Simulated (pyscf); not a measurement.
Concerted two-bond exchange: cyclic C₃H₆Si (SMILES C1=[SiH]CC1) + hydrogen (H₂) → cyclic C₃H₆Si (SMILES C1=[SiH]CC1) + hydrogen (H₂)

Gas phase, singlet surface, charge 0. Bonds broken: C4–H11, H7–H9. Bonds formed: C2–H7, H9–H11. Structures and frequencies: ωB97X-D3(BJ)/def2-SVP in PySCF.

Transition state (Å):

```xyz
12

C      0.5576    -0.1067    -0.2030
C      0.3067     1.1458    -1.0897
Si    -1.4544     0.9093    -0.7783
C     -0.7200     0.1025     0.6586
H      0.5825    -1.0564    -0.7544
H      1.4833    -0.0173     0.3935
H      0.5592     1.9474    -0.1025
H      0.9460     1.4148    -1.9365
H      0.6100     1.9086     1.0298
H     -2.6472     1.7884    -0.9551
H     -0.2182     1.1575     1.2224
H     -1.0364    -0.6012     1.4351
```

One imaginary mode, 1816i cm⁻¹; descent along it reached the two sides named, in the forms told below.

```csv
bond,change,reactant side (Å),saddle,product side
C4–H11,breaks,1.101,1.297,3.1
H7–H9,breaks,0.762,1.134,3.0
C2–H7,forms,3.1,1.297,1.101
H9–H11,forms,3.1,1.135,0.762
```

Electronic energies relative to the separated reactants (kJ/mol):

```
level                   barrier  reaction energy  reverse barrier
----------------------  -------  ---------------  ---------------
ωB97X-D3(BJ)/def2-TZVP    202.1              0.0            202.1
PBE/def2-TZVP             145.5              0.0            145.5
r²SCAN/def2-TZVP          155.9              0.0            155.9
B3LYP-D3(BJ)/def2-TZVP    181.6              0.0            181.6
PBE0-D3(BJ)/def2-TZVP     162.1              0.0            162.1
M06-2X/def2-TZVP          197.9              0.0            197.9
ωB97M-D3(BJ)/def2-TZVP    193.9              0.0            193.9
HF/def2-TZVP              299.4              0.0            299.4
```

With ωB97M-D3(BJ)/def2-TZVP energies and thermal terms (ideal gas, 1 atm, RRHO with modes under 100 cm⁻¹ raised to 100, one conformer, R ln 2 for chiral ones without a mode under 150 cm⁻¹), in kJ/mol:

```csv
T (K),ΔH‡,ΔG‡,ΔH,ΔG
298,188.7,228.0,0.0,0.0
600,184.0,270.2,0.0,0.0
900,183.9,313.4,0.0,0.0
1200,185.6,356.3,0.0,0.0
```

On the reactant side the descent ends in a weak complex of the ring and H₂, 5.2 kJ/mol under the separated species and 207.2 kJ/mol under the saddle at ωB97X-D3(BJ)/def2-TZVP. On the product side the descent ends in a weak complex of the ring and H₂, 5.2 kJ/mol under the separated species and 207.3 kJ/mol under the saddle at ωB97X-D3(BJ)/def2-TZVP. This is the saddle that the search found; another between the same sides may lie lower.
